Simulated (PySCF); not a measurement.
**Basis-set dependence of population analyses: `F[C@@H]1C[C@@H]2C[C@@H]21`**

Compound: C₅H₇F.
Cartesian coordinates in Å at the PBE0-D3(BJ)/def2-SVP level; atoms count from 1:
```
atom  x, y, z in Å
F1     1.1207    1.7927   -0.6540
C2     0.9906    0.7920    0.2755
C3     1.0960   -0.6512   -0.2661
C4    -0.2959   -0.9194    0.2947
C5    -1.2703    0.0154   -0.3362
C6    -0.4102    0.5253    0.7772
H7     1.7036    0.9927    1.0910
H8     1.9016   -1.2256    0.2116
H9     1.1960   -0.7297   -1.3601
H10   -0.6056   -1.8251    0.8201
H11   -1.1083    0.3732   -1.3590
H12   -2.3189   -0.1354   -0.0686
H13   -0.8339    0.9155    1.7055
```

PBE0 throughout (PySCF), one geometry, spherical d and f functions. Isolated species at its PBE0-D3(BJ)/def2-SVP geometry, gas phase. The first 7 of 13 kinds of atom are listed.

Mulliken charges (e):

```
        basis  functions      F1      C2      C3      C4      C5      C6      H7
       STO-3G         37  -0.113  +0.045  -0.158  -0.090  -0.171  -0.109  +0.076
        6-31G         68  -0.345  +0.165  -0.328  -0.205  -0.338  -0.211  +0.167
     pcSseg-0         68  -0.377  +0.177  -0.438  -0.397  -0.380  -0.407  +0.252
       6-31G*         98  -0.351  +0.233  -0.390  -0.166  -0.380  -0.201  +0.156
      cc-pVDZ        119  -0.236  +0.215  +0.017  -0.128  +0.013  -0.105  +0.022
     def2-SVP        119  -0.263  +0.225  +0.057  -0.185  -0.026  -0.152  +0.033
  aug-cc-pVDZ        201  -0.579  +1.036  +0.547  +0.665  +0.827  +0.587  -0.336
6-311+G(2d,p)        204  -0.294  +0.149  -0.409  +0.144  -0.286  -0.116  +0.117
    def2-TZVP        228  -0.225  +0.097  -0.193  -0.116  -0.247  -0.090  +0.072
      cc-pVTZ        278  -0.228  +0.188  -0.174  -0.105  -0.229  -0.136  +0.060
     IGLO-III        280  -0.290  +0.140  -0.228  -0.045  -0.264  -0.009  +0.088
     pcSseg-2        314  -0.307  +0.297  -0.033  -0.133  -0.056  -0.129  +0.007
```

IAO charges (e):

| basis | functions | F1 | C2 | C3 | C4 | C5 | C6 | H7 |
| --- | --- | --- | --- | --- | --- | --- | --- | --- |
| STO-3G | 37 | -0.136 | +0.032 | -0.276 | -0.134 | -0.268 | -0.164 | +0.122 |
| 6-31G | 68 | -0.306 | +0.147 | -0.298 | -0.135 | -0.295 | -0.170 | +0.144 |
| pcSseg-0 | 68 | -0.291 | +0.139 | -0.304 | -0.144 | -0.289 | -0.179 | +0.146 |
| 6-31G* | 98 | -0.315 | +0.182 | -0.285 | -0.128 | -0.282 | -0.164 | +0.130 |
| cc-pVDZ | 119 | -0.317 | +0.181 | -0.285 | -0.129 | -0.286 | -0.166 | +0.133 |
| def2-SVP | 119 | -0.318 | +0.182 | -0.280 | -0.125 | -0.277 | -0.162 | +0.130 |
| aug-cc-pVDZ | 201 | -0.333 | +0.181 | -0.289 | -0.132 | -0.294 | -0.168 | +0.139 |
| 6-311+G(2d,p) | 204 | -0.334 | +0.180 | -0.289 | -0.133 | -0.293 | -0.168 | +0.140 |
| def2-TZVP | 228 | -0.332 | +0.185 | -0.290 | -0.132 | -0.294 | -0.169 | +0.138 |
| cc-pVTZ | 278 | -0.329 | +0.184 | -0.291 | -0.133 | -0.294 | -0.169 | +0.138 |
| IGLO-III | 280 | -0.334 | +0.182 | -0.290 | -0.133 | -0.294 | -0.169 | +0.140 |
| pcSseg-2 | 314 | -0.333 | +0.184 | -0.290 | -0.132 | -0.294 | -0.169 | +0.139 |

Hirshfeld charges (e):

| basis | functions | F1 | C2 | C3 | C4 | C5 | C6 | H7 |
| --- | --- | --- | --- | --- | --- | --- | --- | --- |
| STO-3G | 37 | -0.084 | +0.082 | -0.031 | -0.028 | -0.043 | -0.048 | +0.010 |
| 6-31G | 68 | -0.143 | +0.071 | -0.065 | -0.039 | -0.080 | -0.055 | +0.041 |
| pcSseg-0 | 68 | -0.133 | +0.073 | -0.068 | -0.033 | -0.080 | -0.051 | +0.039 |
| 6-31G* | 98 | -0.132 | +0.068 | -0.066 | -0.039 | -0.080 | -0.054 | +0.039 |
| cc-pVDZ | 119 | -0.118 | +0.062 | -0.073 | -0.037 | -0.084 | -0.054 | +0.039 |
| def2-SVP | 119 | -0.124 | +0.065 | -0.075 | -0.037 | -0.086 | -0.054 | +0.041 |
| aug-cc-pVDZ | 201 | -0.127 | +0.055 | -0.084 | -0.047 | -0.094 | -0.063 | +0.048 |
| 6-311+G(2d,p) | 204 | -0.131 | +0.057 | -0.080 | -0.046 | -0.089 | -0.062 | +0.047 |
| def2-TZVP | 228 | -0.127 | +0.057 | -0.081 | -0.044 | -0.090 | -0.061 | +0.046 |
| cc-pVTZ | 278 | -0.124 | +0.058 | -0.081 | -0.043 | -0.090 | -0.059 | +0.044 |
| IGLO-III | 280 | -0.126 | +0.055 | -0.084 | -0.046 | -0.093 | -0.062 | +0.047 |
| pcSseg-2 | 314 | -0.127 | +0.055 | -0.084 | -0.046 | -0.093 | -0.062 | +0.047 |

Task: Which scheme is steadiest as the basis changes?

Result: Largest range over the bases for any column: Hirshfeld 0.06 e, IAO 0.20 e, Mulliken 1.21 e. Hirshfeld charges move least and Mulliken charges most, counted in e. Without the minimal STO-3G basis the ranges are Hirshfeld 0.03, IAO 0.05, Mulliken 1.21 e.

Task: How much do the charges still move between the two largest bases, IGLO-III and pcSseg-2?

Result: At most, over all atoms: Mulliken 0.208 e, IAO 0.002 e, Hirshfeld 0.001 e.

Task: What do the same runs give for the total energy, the frontier levels and the dipole moment?

Result: 
```tsv
basis	energy (Eh)	HOMO (eV)	LUMO (eV)	μ (D)
STO-3G	-290.4399	-5.07	6.85	1.09
6-31G	-294.1141	-7.71	2.53	2.18
pcSseg-0	-293.5065	-8.14	1.94	2.17
6-31G*	-294.1904	-7.56	2.56	1.82
cc-pVDZ	-294.2137	-7.68	1.76	1.83
def2-SVP	-293.9836	-7.80	1.73	1.89
aug-cc-pVDZ	-294.2344	-7.79	-0.04	2.04
6-311+G(2d,p)	-294.2831	-7.83	0.28	2.07
def2-TZVP	-294.3094	-7.80	1.31	1.97
cc-pVTZ	-294.2995	-7.77	1.21	1.91
IGLO-III	-294.3156	-7.81	0.85	2.01
pcSseg-2	-294.3099	-7.82	0.59	2.03
```

The dipole is fixed by the density alone, so its range of 1.09 D shows that the density itself changes with the basis, not only its division among atoms.

Run times: 12 timed runs behind this (inputs of 13 atoms) took 2.2 to 35 s of wall time each (median 12 s), on one thread of Arm Neoverse V2. Among them: PBE0/STO-3G NMR shielding, 2.2 s; PBE0/6-31G NMR shielding, 4.2 s; PBE0/def2-SVP NMR shielding, 7.1 s; PBE0/aug-cc-pVDZ NMR shielding, 16 s; PBE0/IGLO-III NMR shielding, 26 s; PBE0/pcSseg-2 NMR shielding, 35 s. The times give a sense of scale, and aren't a controlled comparison. The hosts were shared with other jobs, which can slow a run.
